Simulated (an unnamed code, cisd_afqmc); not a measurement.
Species: C2H5O, charge 0, doublet. C2H5O (SMILES OC[CH2], doublet).
B3LYP-D3(BJ)/def2-TZVP minimum from the unnamed code:
```
C
H 1 1.1010
H 1 1.1057 2 106.08
O 1 1.4249 2 111.01 3 -119.53
H 4 0.9624 1 108.67 2 66.28
C 1 1.4752 2 110.17 3 119.22
H 6 1.0801 1 119.73 2 144.26
H 6 1.0803 7 119.67 1 -172.83
```
Charge 0, spin multiplicity 2.

Quantity: enthalpy of formation at 298 K (by atomisation, with harmonic B3LYP-D3(BJ) thermal terms and the atoms' measured values of the G2/97 table; no spin-orbit terms), in kcal/mol. Radicals and triplets start from unrestricted determinants; spin-orbit coupling is neglected. Correlated methods leave the cores frozen. Rows without X2C or -DK are non-relativistic. AFQMC is phaseless with a CISD trial state; ± is one standard error, without the phaseless bias. Outlying blocks are dropped, and bars are widened where a walk drifts. Over all cases where full CI ran beside it in this data, AFQMC minus full CI had a median of +0.1 mEh and passed +0.4 mEh in a tenth of the cases. CBS(X,Y): correlation extrapolated as X^-3, Hartree-Fock from the larger set. A bracket is a step between two methods taken in the basis named. Functionals run without relativity, which enters their misses. 'core' is core correlation in cc-pwCVTZ, 'X2C' scalar relativity in cc-pVTZ-DK, both at CCSD(T). Where a partner has so few electrons that a lower coupled-cluster level is exact, that level stands in.

```
level                                                                                   program  enthalpy of formation at 298 K (kcal/mol)  difference against the last row
--------------------------------------------------------------------------  -------------------  -----------------------------------------  -------------------------------
HF/cc-pVTZ                                                                              unnamed                                      183.5                            190.4
HF/cc-pVQZ                                                                              unnamed                                      182.2                            189.1
PBE/def2-TZVPD                                                                          unnamed                                      -19.8                            -12.9
CCSD/cc-pVTZ                                                                            unnamed                                       21.5                             28.4
CCSD/cc-pVQZ                                                                            unnamed                                       11.6                             18.5
CCSD(T)/CBS(cc-pVTZ,cc-pVQZ)                                                            unnamed                                       -4.5                              2.4
CCSD(T)/CBS(cc-pVTZ,cc-pVQZ) + core + X2C                                               unnamed                                       -6.3                              0.6
CCSDT(Q)/cc-pVDZ                                                                        unnamed                                       49.6                             56.5
AFQMC/CISD/cc-pVDZ                                                                   cisd_afqmc                                 49.1 ± 0.3                             56.0
CCSD(T)/CBS(cc-pVTZ,cc-pVQZ) + [AFQMC/CISD - CCSD(T)]/cc-pVDZ + core + X2C  unnamed + cisd_afqmc                                 -7.4 ± 0.3                             -0.5
CCSD(T)/CBS(cc-pVTZ,cc-pVQZ) + [CCSDT(Q) - CCSD(T)]/cc-pVDZ + core + X2C                unnamed                                       -6.9                              0.0
```
